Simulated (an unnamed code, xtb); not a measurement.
Two isomers of C3H5Cl2F

Structure I is `FCCC(Cl)Cl`, a singlet and structure II is `C[C@](F)(Cl)CCl`, a singlet. Both are isolated molecules in the gas phase, relaxed with B3LYP/def2-SVP; each stands in its lowest conformer found.

I (Å):

```xyz
11

C    -1.0587    0.5755   -0.0117
C    -0.7600   -0.6902   -0.7966
C     0.6999   -1.1157   -0.7279
Cl    0.9242   -2.7237   -1.4997
Cl    1.7805    0.1095   -1.4934
F    -0.7232    0.3898    1.3196
H    -0.4791    1.4295   -0.3991
H    -2.1340    0.8148   -0.0728
H    -1.0509   -0.5527   -1.8505
H    -1.3632   -1.5192   -0.3916
H     1.0385   -1.2126    0.3090
```

II (Å):

```xyz
11

C     0.0619    0.2347   -0.4474
C    -1.2269    0.1324   -1.2344
C    -1.3249    0.9919   -2.4923
Cl   -1.4507   -1.5912   -1.8139
Cl   -1.1315    2.7482   -2.1349
F    -2.2778    0.4245   -0.4160
H     0.9230   -0.0433   -1.0703
H     0.1854    1.2701   -0.0980
H     0.0123   -0.4377    0.4197
H    -2.3140    0.8517   -2.9453
H    -0.5464    0.7052   -3.2092
```

Runs give these differences E(II) − E(I): GFN2-xTB −2.3 kcal/mol; HF/STO-3G −9.3 kcal/mol (at GFN2-xTB geometries); r2SCAN-D4/def2-SVP −8.9 kcal/mol (at GFN2-xTB geometries).

Task: Estimate E(II) − E(I) at the level CCSD(T)/def2-SVP + ΔMP2/def2-TZVPP.

Result: Calculated at CCSD(T)/def2-SVP + ΔMP2/def2-TZVPP: E(II) − E(I) = −6.5 kcal/mol, so structure II lies lower.

How the difference moves with the method:

| level | geometry | E(II) − E(I) (kcal/mol) | departure from the last row (kcal/mol) | job, with rough time for the two |
| --- | --- | --- | --- | --- |
| GFN2-xTB | GFN2-xTB | −2.3 | +4.3 | optimisation |
| HF/STO-3G | GFN2-xTB | −9.3 | −2.8 | single point, 0.44 s |
| r2SCAN-D4/def2-SVP | GFN2-xTB | −8.9 | −2.4 | single point, 5.3 s |
| B3LYP/def2-SVP | B3LYP/def2-SVP | −6.8 | −0.3 | optimisation, 37 s |
| HF/def2-SVP | B3LYP/def2-SVP | −6.2 | +0.4 | part of the CCSD(T) run |
| MP2/def2-SVP | B3LYP/def2-SVP | −7.5 | −1.0 | part of the CCSD(T) run |
| CCSD(T)/def2-SVP | B3LYP/def2-SVP | −7.4 | −0.9 | single point |
| CCSD(T)/def2-SVP + ΔMP2/def2-TZVPP | B3LYP/def2-SVP | −6.5 |  | single point, 53 s |

As drawn, both hold the same kinds of bond in the same numbers. Structure I has 0 methyl groups, II 1.

The levels shown agree on the order. The largest departure from CCSD(T)/def2-SVP + ΔMP2/def2-TZVPP is that of GFN2-xTB, 4.3 kcal/mol. The last row adds to CCSD(T) the change of the MP2 difference between the two basis sets, here +0.9 kcal/mol.

With thermal terms from frequencies at re-optimised GFN2-xTB minima (ideal gas, soft modes damped towards free rotors, one conformer each, 298.15 K, 1 atm): the zero-point term adds −0.6 kcal/mol; ΔH is −6.9 and ΔG −6.8 kcal/mol.

The correlated steps freeze 14 core orbitals. Mirror images aren't counted in ΔG. Programs: unnamed code, xtb 6.7.1; the last row on 2 threads of Arm Neoverse V1 on a shared host.
